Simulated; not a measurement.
in.yaml

```yaml
crystal:
  periodic: [false, false, false]
  atoms:
    - {symbol: Si, position_ang: [0.000000, 0.000000, 0.000000]}
    - {symbol: C, position_ang: [0.000000, 0.000000, 2.891000]}
basis:
  gaussian: {orbitals: def2-SVP}
total_charge: 1
magnetization: {spin_polarized: false, initial_magnetization: 1}
correlation: {method: ccsdt_q, electrons: outside_noble_gas}
output: {forces: true}
```

```sh
$ dft run in.yaml --threads 1 --pin off --events-out ev --progress --plain --max-ram 2393MiB
```

Log:

```
491 factors; integrals over basis functions are off by at most 1.2e-7 eV
mean field evaluation 1: about -8869.1297 eV, gradient 2.1e1 eV
mean field evaluation 2: about -8869.1300 eV, gradient 2.1e1 eV
mean field evaluation 4: about -8870.4138 eV, gradient 1.7e1 eV
mean field evaluation 8: about -8872.5949 eV, gradient 1.7e-1 eV
mean field evaluation 16: about -8872.6410 eV, gradient 3.0e0 eV
mean field evaluation 32: about -8869.1297 eV, gradient 2.1e1 eV
mean field evaluation 64: about -8872.5950 eV, gradient 9.2e-5 eV
mean field evaluation 96: about -8869.4791 eV, gradient 5.9e0 eV
mean field evaluation 128: about -8872.5950 eV, gradient 6.7e-2 eV
mean field evaluation 160: about -8871.5051 eV, gradient 4.3e-1 eV
...
cycle  31  -5.36440311 eV  change   -8.2e-6 eV  update   5.4e-6
cycle  32  -5.36441141 eV  change   -8.3e-6 eV  update   4.6e-6
cycle  33  -5.36441240 eV  change   -1.0e-6 eV  update   3.6e-6
cycle  34  -5.36440499 eV  change    7.4e-6 eV  update   3.0e-6
cycle  35  -5.36440116 eV  change    3.8e-6 eV  update   2.5e-6
cycle  36  -5.36440171 eV  change   -5.5e-7 eV  update   2.0e-6
cycle  37  -5.36440299 eV  change   -1.3e-6 eV  update   2.5e-6
cycle  38  -5.36440467 eV  change   -1.7e-6 eV  update   2.2e-6
cycle  39  -5.36440609 eV  change   -1.4e-6 eV  update   8.5e-7
cycle  40  -5.36440581 eV  change    2.8e-7 eV  update   5.6e-7
perturbative correction -0.02019106 eV, -0.0007420078 hartree
WARN: these amplitudes may be one of several solutions (largest doubles amplitude 0.37, level shift 0.22 eV)
the calculation of the forces begins
Total energy: -8878.16283652 eV, -326.2664664074 hartree
Atom 0 at     0.000000     0.000000     0.000000 Å, force     0.000000     0.000000     1.028298 eV/Å
Atom 1 at     0.000000     0.000000     2.891000 Å, force     0.000000    -0.000000    -1.028298 eV/Å
Dipole moment:     0.000000     0.000000    -0.479824 e Å
```

Forces (eV/Å):
```
Si   0.000  0.000  1.028
C    0.000  0.000 -1.028
```

Ran on 1 thread of AMD EPYC 7R43, shared host: 39 s wall, 0.36 GiB peak host memory.
